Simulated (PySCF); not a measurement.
Molecule: SMILES Cn1cccc1, C5H7N.

Geometry:
```
atom   x (Å)   y (Å)   z (Å)
  C1   1.716   0.551   0.360
  N2   0.283   0.544   0.239
  C3  -0.501  -0.576   0.181
  C4  -1.806  -0.184  -0.032
  C5  -1.808   1.234  -0.112
  C6  -0.503   1.650   0.056
  H7   2.047   1.505   0.792
  H8   2.212   0.418  -0.615
  H9   2.041  -0.257   1.031
 H10  -0.066  -1.567   0.300
 H11  -2.667  -0.846  -0.109
 H12  -2.669   1.882  -0.263
 H13  -0.069   2.648   0.062
```

Geometry PBE0-D3(BJ)/def2-SVP throughout; GIAO in PySCF 2.14.0 with density-fitted response routines, gas phase, one conformer, non-relativistic; equivalent atoms averaged; basis pcSseg-1.

For orientation, LDA gives these shifts δ (against TMS, NH3 at the same level): C3/C6 126.4, C4/C5 117.8, C1 36.3, N2 189.1, H10/H13 6.37, H11/H12 6.22, H7/H8/H9 3.57 ppm.

A run gave: C3/C6 129.3, C4/C5 114.9, C1 33.6, N2 161.1, H10/H13 6.77, H11/H12 6.33, H7/H8/H9 3.43 ppm (shifts δ (against TMS, NH3 at the same level)).

Question: Which functional was used in that run?
A. BLYP
B. PBE
C. BP86
D. OPBE
E. HF

Answer: E. C3/C6 tells them apart best: HF gives 129.3, BLYP gives 121.6, OPBE gives 115.5, PBE gives 120.9, BP86 gives 121.2 ppm.

Wall time of the runs with 13 atoms in the input: HF/pcSseg-1 NMR shielding, 4.5 s; LDA/pcSseg-1 NMR shielding, 14 s; BP86/pcSseg-1 NMR shielding, 16 s; OPBE/pcSseg-1 NMR shielding, 16 s; PBE/pcSseg-1 NMR shielding, 16 s; BLYP/pcSseg-1 NMR shielding, 16 s. They ran on one thread of Arm Neoverse V1. This isn't a like-for-like benchmark. The hosts were shared with other jobs, which can slow a run.
